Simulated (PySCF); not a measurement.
A molecule has these computed properties:

| Property | Value |
|---|---|
| orbital gap (B3LYP/def2-TZVPD, PySCF; gas phase, geometry PBE0-D3(BJ)/def2-TZVPD) | 3.51 eV |
| highest occupied level (r2SCAN/def2-TZVPD, PySCF; gas phase, geometry PBE0-D3(BJ)/def2-TZVPD) | -4.00 eV |
| orbital gap (M06-2X/def2-TZVPD, PySCF; gas phase, geometry B3LYP-D3(BJ)/def2-TZVPD) | 5.14 eV |
| highest occupied level (B3LYP/def2-TZVPD, PySCF; gas phase, geometry PBE0-D3(BJ)/def2-TZVPD) | -4.86 eV |
| dipole moment (r2SCAN/def2-TZVPD, PySCF; gas phase, geometry PBE0-D3(BJ)/def2-TZVPD) | 5.67 D |
| mean static polarisability (M06-2X/def2-TZVPD, PySCF; gas phase, geometry B3LYP-D3(BJ)/def2-TZVPD) | 35.3 bohr³ |
| orbital gap (r2SCAN/def2-TZVPD, PySCF; gas phase, geometry PBE0-D3(BJ)/def2-TZVPD) | 3.47 eV |
| mean static polarisability (B3LYP/def2-TZVPD, PySCF; gas phase, geometry PBE0-D3(BJ)/def2-TZVPD) | 38.8 bohr³ |
| mean static polarisability (r2SCAN/def2-TZVPD, PySCF; gas phase, geometry PBE0-D3(BJ)/def2-TZVPD) | 38.4 bohr³ |

Identify it.
(A) Li2 (SMILES [Li][Li])
(B) ClLi (SMILES [Li][Cl])
(C) CH3Li (SMILES [Li][CH3])
(D) FLi (SMILES [Li][F])

C, CH3Li (SMILES [Li][CH3]). The others differ: Li2 (SMILES [Li][Li]) has mean static polarisability 192 bohr³ (B3LYP/def2-TZVPD, PySCF; gas phase, geometry B3LYP-D3(BJ)/def2-TZVPD) and orbital gap 2.22 eV (B3LYP/def2-TZVPD, PySCF; gas phase, geometry B3LYP-D3(BJ)/def2-TZVPD); ClLi (SMILES [Li][Cl]) has orbital gap 5.28 eV (B3LYP/def2-TZVPD, PySCF) and highest occupied level -6.93 eV (B3LYP/def2-TZVPD, PySCF); FLi (SMILES [Li][F]) has mean static polarisability 10.2 bohr³ (r2SCAN/def2-TZVPD, PySCF) and orbital gap 5.56 eV (r2SCAN/def2-TZVPD, PySCF).
